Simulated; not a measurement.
in.yaml

```yaml
crystal:
  periodic: [false, false, false]
  atoms:
    - {symbol: Al, position_ang: [0.000000, 0.000000, -2.394709]}
    - {symbol: Al, position_ang: [0.000000, 0.000000, 2.680220]}
    - {symbol: H, position_ang: [0.000000, 2.828290, -3.821416]}
    - {symbol: H, position_ang: [0.000000, -2.828290, -3.821416]}
basis:
  gaussian: {orbitals: 6-31G}
magnetization: {spin_polarized: false, initial_magnetization: 2}
hamiltonian: {xc: {name: r2SCAN}}
correlation: {method: ccsdt_q_b, electrons: outside_noble_gas}
accuracy: high
```

```sh
$ dft run in.yaml --threads 1 --pin off --events-out ev --progress --plain --max-ram 2393MiB
```

Log:

```
609 factors; integrals over basis functions are off by at most 3.4e-9 eV
mean field evaluation 1: about -13213.4936 eV, gradient 1.0e1 eV
mean field evaluation 2: about -13213.4906 eV, gradient 1.0e1 eV
mean field evaluation 4: about -13202.8838 eV, gradient 3.1e1 eV
mean field evaluation 8: about -13215.0554 eV, gradient 7.7e-1 eV
mean field evaluation 16: about -13215.0682 eV, gradient 5.1e-3 eV
mean field evaluation 32: about -13215.0682 eV, gradient 7.5e-6 eV
mean field evaluation 64: about -13214.9158 eV, gradient 2.7e0 eV
mean field evaluation 96: about -13214.9109 eV, gradient 2.9e-1 eV
mean field evaluation 128: about -13214.9152 eV, gradient 3.5e-2 eV
mean field evaluation 160: about -13215.0667 eV, gradient 2.3e-1 eV
...
cycle  89  -3.82566723 eV  change  -2.6e-10 eV  update   1.0e-8
cycle  90  -3.82566723 eV  change   7.2e-10 eV  update   1.2e-8
cycle  91  -3.82566723 eV  change   5.2e-11 eV  update   2.0e-8
cycle  92  -3.82566723 eV  change   -1.3e-9 eV  update   1.2e-8
cycle  93  -3.82566723 eV  change  -4.9e-11 eV  update   4.9e-9
cycle  94  -3.82566723 eV  change    1.2e-9 eV  update   5.9e-9
cycle  95  -3.82566723 eV  change   5.7e-10 eV  update   5.8e-9
cycle  96  -3.82566723 eV  change   3.1e-11 eV  update   5.0e-9
cycle  97  -3.82566723 eV  change   2.4e-10 eV  update   3.0e-9
cycle  98  -3.82566723 eV  change   2.4e-12 eV  update  9.4e-10
perturbative correction -0.00516311 eV, -0.0001897407 hartree
WARN: these amplitudes may be one of several solutions (largest doubles amplitude 0.28, level shift 0.09 eV)
Total energy: -13191.84885086 eV, -484.7915035129 hartree
```

Ran on 1 thread of Arm Neoverse V1, shared host: 1.7 min wall, 0.24 GiB peak host memory.
